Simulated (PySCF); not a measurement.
# AlHClO (SMILES [O][AlH][Cl]) at FCI/STO-3G

Aim: the vertical doublet–quartet gap of AlHClO at FCI/STO-3G, from 2 runs. 

The results are computed with PySCF 2.14.0.

11 further runs of the same task are left out: 4 that didn't finish, 7 set aside as unsound or not needed.

## 1. The structure to begin with

AlHClO has 4 atoms, charge 0, and is taken as a doublet. As SMILES, `[O][AlH][Cl]`. The coordinates come from a PBE0-D4/def2-TZVP relaxation.

Bond lengths: O1–Al2 1.729 Å, Al2–Cl3 2.081 Å, Al2–H4 1.566 Å. Angles: O1–Al2–Cl3 116.2°, O1–Al2–H4 118.8°, Cl3–Al2–H4 125.0°.

## 2. A single-point energy at FCI/STO-3G

Input file input.py:

```python
from pyscf import gto, scf, mcscf

system = gto.M(
    atom='''
O      0.549154    -1.957567     2.552264
Al     0.223744     0.092597     0.029480
Cl    -2.972917    -0.397976    -2.208712
H      2.304899     2.149186    -0.411582
''',
    basis='sto-3g',
    spin=1,
    charge=0,
    max_memory=1860,
    unit='bohr',
    verbose=4,
)

mf = scf.ROHF(system)
mf.conv_tol = 1e-10
mf.kernel()
if not mf.converged:
    mf = mf.newton().run(mf.mo_coeff, mf.mo_occ)

cas = mcscf.CASCI(mf, mf.mo_coeff.shape[-1] - 11, (system.nelec[0] - 11, system.nelec[1] - 11))  # full CI above the frozen core
cas.fix_spin_(ss=0.75)
cas.kernel()
energy = cas.e_tot
print('E = %.10f Eh' % energy)
```

Run with:

```
$ OMP_NUM_THREADS=1 python input.py
```

Standard output:

```text
PySCF version 2.14.0

[INPUT] num. atoms = 4
[INPUT] num. electrons = 39
[INPUT] charge = 0
[INPUT] spin (= nelec alpha-beta = 2S) = 1
[INPUT] symmetry False subgroup None
[INPUT] Mole.unit = bohr
[INPUT] Symbol           X                Y                Z      unit          X                Y                Z       unit  Magmom
[INPUT]  1 O      0.290599782086  -1.035899845249   1.350599945052 AA    0.549154000000  -1.957567000000   2.552264000000 Bohr   0.0
[INPUT]  2 Al     0.118400225880   0.049000222200   0.015600144178 AA    0.223744000000   0.092597000000   0.029480000000 Bohr   0.0
[INPUT]  3 Cl    -1.573199926357  -0.210599829693  -1.168800055886 AA   -2.972917000000  -0.397976000000  -2.208712000000 Bohr   0.0
[INPUT]  4 H      1.219700024272   1.137300253228  -0.217799814825 AA    2.304899000000   2.149186000000  -0.411582000000 Bohr   0.0

nuclear repulsion = 118.89057897868
number of shells = 14
number of NR pGTOs = 72
number of NR cGTOs = 24
basis = sto-3g
ecp = {}

******** <class 'pyscf.scf.rohf.ROHF'> ********
method = ROHF
initial guess = minao
damping factor = 0
level_shift factor = 0
DIIS = <class 'pyscf.scf.diis.CDIIS'>
diis_start_cycle = 1
diis_space = 8
diis_damp = 0
SCF conv_tol = 1e-10
SCF conv_tol_grad = None
SCF max_cycles = 50
direct_scf = True
direct_scf_tol = 1e-13
num. doubly occ = 19  num. singly occ = 1
Set gradient conv threshold to 1e-05
init E= -767.283582423205
  HOMO = -0.392623035149192  LUMO = 0.138180844314019  gap/eV = 14.44391
cycle= 1 E= -767.678401830233  delta_E= -0.395  |g|= 0.628  |ddm|= 1.71
  HOMO = 0.104767785493874  LUMO = 0.276417257261284  gap/eV = 4.67082
cycle= 2 E= -767.646821880421  delta_E= 0.0316  |g|= 1.03  |ddm|= 1.82
  HOMO = -0.10527730893348  LUMO = 0.284028201948251  gap/eV = 10.59354
cycle= 3 E= -768.066177569243  delta_E= -0.419  |g|= 0.226  |ddm|= 0.983
  HOMO = -0.0704770288893213  LUMO = 0.295973212606174  gap/eV = 9.97162
cycle= 4 E= -768.106505821816  delta_E= -0.0403  |g|= 0.0566  |ddm|= 0.452
  HOMO = -0.0635059051224512  LUMO = 0.297676130659548  gap/eV = 9.82826
cycle= 5 E= -768.109511406247  delta_E= -0.00301  |g|= 0.0385  |ddm|= 0.152
  HOMO = -0.0583523615915098  LUMO = 0.300509692302695  gap/eV = 9.76513
cycle= 6 E= -768.112312798986  delta_E= -0.0028  |g|= 0.0127  |ddm|= 0.104
  HOMO = -0.058255017084608  LUMO = 0.300310219604631  gap/eV = 9.75706
cycle= 7 E= -768.113177305695  delta_E= -0.000865  |g|= 0.00806  |ddm|= 0.073
  HOMO = -0.057227256512731  LUMO = 0.300352719662558  gap/eV = 9.73025
cycle= 8 E= -768.113554299585  delta_E= -0.000377  |g|= 0.00417  |ddm|= 0.0666
  HOMO = -0.057559613832417  LUMO = 0.300505857590377  gap/eV = 9.74346
cycle= 9 E= -768.113599284963  delta_E= -4.5e-05  |g|= 0.0012  |ddm|= 0.0243
  HOMO = -0.0582154663032149  LUMO = 0.300453779169441  gap/eV = 9.75989
cycle= 10 E= -768.113600846559  delta_E= -1.56e-06  |g|= 0.000245  |ddm|= 0.00272
  HOMO = -0.0582737797089579  LUMO = 0.300464616290591  gap/eV = 9.76177
cycle= 11 E= -768.113600951483  delta_E= -1.05e-07  |g|= 5.64e-05  |ddm|= 0.000944
  HOMO = -0.0582604623047867  LUMO = 0.300463050803076  gap/eV = 9.76136
cycle= 12 E= -768.113600954798  delta_E= -3.31e-09  |g|= 1.51e-05  |ddm|= 0.000137
  HOMO = -0.0582623848885844  LUMO = 0.300462359099851  gap/eV = 9.76140
cycle= 13 E= -768.113600955057  delta_E= -2.59e-10  |g|= 5.12e-06  |ddm|= 4.09e-05
  HOMO = -0.0582629281031642  LUMO = 0.300462633991831  gap/eV = 9.76142
cycle= 14 E= -768.113600955086  delta_E= -2.91e-11  |g|= 1.82e-06  |ddm|= 1.6e-05
  HOMO = -0.0582623134458945  LUMO = 0.300462647644515  gap/eV = 9.76140
Extra cycle  E= -768.113600955088  delta_E= -2.73e-12  |g|= 8.63e-07  |ddm|= 6.08e-06
converged SCF energy = -768.113600955088

******** <class 'pyscf.mcscf.casci.CASCI'> ********
CAS (9e+8e, 13o), ncore = 11, nvir = 0
natorb = False
canonicalization = True
sorting_mo_energy = False
******** <class 'pyscf.fci.addons.SpinPenaltyFCISolver'> ********
max. cycles = 200
conv_tol = 1e-08
davidson only = True
linear dependence = 1e-12
level shift = 0.001
max iter space = 12
nroots = 1
pspace_size = 400
spin = None
Density matrix diagonal elements [1.99480321 1.9986393  1.97819111 1.97858179 1.9822907  1.98697478
 1.98317828 1.97975877 1.00158442 0.03169863 0.04263236 0.02088341
 0.02078325]
CASCI converged
CASCI E = -768.179367588080  E(CI) = -53.4007357684172  S^2 = 0.7500000
E = -768.1793675881 Eh
```

It took 17 s on 1 thread of Intel Xeon Platinum 8375C at 2.90GHz (Ice Lake), shared host; peak memory 0.32 GiB.

## 3. The quartet

Input file job.py:

```python
from pyscf import gto, mcscf

molecule = gto.M(
    atom='''
O      0.290600    -1.035900     1.350600
Al     0.118400     0.049000     0.015600
Cl    -1.573200    -0.210600    -1.168800
H      1.219700     1.137300    -0.217800
''',
    verbose=3,
    basis='sto-3g',
    spin=3,
    max_memory=1860,
)

mf = molecule.ROHF()
mf.conv_tol = 1e-10
mf.kernel()
if not mf.converged:
    mf = mf.newton().run(mf.mo_coeff, mf.mo_occ)

cas = mcscf.CASCI(mf, mf.mo_coeff.shape[-1] - 11, (molecule.nelec[0] - 11, molecule.nelec[1] - 11))  # full CI above the frozen core
cas.fix_spin_(ss=3.75)
cas.kernel()
energy = cas.e_tot
print('E = %.10f Eh' % energy)
```

Run with:

```
$ OMP_NUM_THREADS=1 python job.py
```

Standard output:

```text
SCF not converged.
SCF energy = -767.846032794863
converged SCF energy = -767.846032787442
CASCI E = -767.920740797410  E(CI) = -53.1455161624037  S^2 = 3.7500000
E = -767.9207407974 Eh
```

It took 9 s on 1 thread of Intel Xeon Platinum 8375C at 2.90GHz (Ice Lake), shared host; peak memory 0.23 GiB.

## 4. Results

Level: FCI/STO-3G, 11 core orbitals frozen.

| quantity | value |
| --- | --- |
| doublet: total energy | -768.17937 Eh |
| doublet: dipole moment (Hartree–Fock density) | 2.53 D |
| doublet: correlation energy (11 core orbitals frozen) | -65.8 mEh |
| quartet: total energy | -767.92074 Eh |
| quartet: dipole moment (Hartree–Fock density) | 5.87 D |
| quartet: correlation energy (11 core orbitals frozen) | -74.7 mEh |
| vertical energy of the quartet above the doublet | 7.038 eV |

What this shows: At this shape the quartet lies 7.04 eV (162 kcal/mol) above the doublet. In a minimal basis such a difference can be off by several eV, whatever the method. Mulliken charges (doublet) of the mean-field density run from -0.49 on Cl3 to +1.05 on Al2. Mulliken charges (quartet) of the mean-field density run from -0.59 on Cl3 to +0.75 on Al2.
